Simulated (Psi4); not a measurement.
H$_{2}$Si, charge +2, singlet, geometry from GFN2-xTB of the parent state (a state made from the parent by changing its charge).

The Psi4 input:
```
memory 2 GB

molecule mol {
2 1
  Si   -0.006668   -0.002780    0.122759
  H     0.047787    1.131724   -0.834069
  H     0.045568   -1.092808   -0.884561
}

set basis def2-sv(p)
set reference rhf

energy('mp2')
print_variables()
```

Task: What does this run give for the nuclear repulsion energy, total energy, number of basis functions, MP2 correlation energy?

Result: 
- nuclear repulsion energy: 10.2148 Eh
- total energy: -289.001391 Ha
- number of basis functions: 22
- MP2 correlation energy: -0.0580 Eh
